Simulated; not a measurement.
**1,2-elimination from carbon**

Start structure (C3H8O, singlet), relaxed at PBE0-D4/def2-TZVP:

O1  (-1.748, -0.538, -0.417)
C2  (-0.677, 0.235, -0.923)
H3  (-0.586, 0.107, -2.011)
H4  (-0.958, 1.276, -0.741)
C5  (0.649, -0.068, -0.252)
C6  (0.640, 0.204, 1.242)
H7  (1.426, 0.529, -0.743)
H8  (0.912, -1.118, -0.441)
H9  (-1.560, -1.463, -0.596)
H10  (0.454, 1.263, 1.443)
H11  (1.595, -0.060, 1.702)
H12  (-0.147, -0.367, 1.737)
(Å)

The step: C₃H₈O (CCCO) → C₃H₆ (C=CC) + H₂O; bonds formed: O1–H8; bonds broken: O1–C2, C5–H8. Computed with an electronic-structure code (basis: def2-TZVPP and def2-QZVPP); correlated methods freeze the cores. Extrapolation: Hartree–Fock as exp(−7.88 √X), correlation as X^−2.97. Energies below are by CCSD(T) at an estimated basis limit (MP2 extrapolated from triple and quadruple zeta, plus CCSD(T) − MP2 in triple zeta).

Q: What are the electronic barrier and the energy of the step, from the start structure to the end structure? (Judge from chemistry; the value comes from the calculation.)

A: By the calculation: Barrier 300.8 kJ/mol; step energy 33.1 kJ/mol (uphill); reverse barrier, their difference, 267.7 kJ/mol. Barrier and step energy count from the start structure, the reverse barrier from the end structure.

The saddle point: One imaginary mode of 1973i cm⁻¹.
```
 pair  start (Å)  saddle (Å)  end (Å)
O1–H8       2.72        1.26     0.97
O1–C2       1.41        1.86     3.38
C5–H8       1.10        1.42     2.40
```

Zero-point energy (harmonic, PBE0-D4): ZPE is 285.8 kJ/mol at the start and 263.2 kJ/mol at the saddle, so the barrier goes from 300.8 to 278.2 kJ/mol.

First-order rate constant out of the start structure at 898 K by transition-state theory, with harmonic vibrational free energies alone and no tunnelling: ΔA‡ = 275.7 kJ/mol, so k = (kB T/h) exp(−ΔA‡/kB T) ≈ 10^-3 s⁻¹ (an order of magnitude at best: rotation, the number of equivalent paths and anharmonicity are left out).

T1 diagnostic: at most 0.017.

For scale, one of the runs: CCSD(T)/def2-TZVPP, 236 basis functions, launched by `dft run in.yaml --threads 4 --pin off --events-out ev --progress --plain --max-ram 9574MiB`. Hardware: 4 CPU threads of an Arm Neoverse V1, shared host. Wall time 100 s; peak host memory 4.6 GiB.
